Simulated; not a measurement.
For SnBr₂ (Pnma, No. 62; structure not from a measured cell), LDA (plane waves, PAW) gives:

| Item | Result |
|---|---|
| volume per atom | 28.33 Å³/atom |
| band gap at the PBEsol cell | 2.07 eV |

Question: What does PBEsol (plane waves, PAW) give for the same quantities?

Answer: 
- equilibrium volume per atom: 30.55 Å³/atom (goes up by 7.8 %)
- band gap at the PBEsol cell: 2.10 eV (goes up by 0.03 eV)

Changes are worked out from the printed values.

Unless a cell is named, each level is at its own relaxed cell (LDA 28.33, PBEsol 30.55 Å³/atom).

Spin–orbit coupling is included only where a level's name says +SOC; with heavier elements it mostly lowers gaps and can invert bands. Density-functional gaps are differences of (generalised) Kohn–Sham levels.

Caveats: the relaxation could not lower the start's symmetry, so the cell can be a saddle point above a distorted one (LDA, PBEsol). The program's density-functional and Hartree–Fock values are scalar-relativistic unless marked +SOC, with PAW data made under PBE.
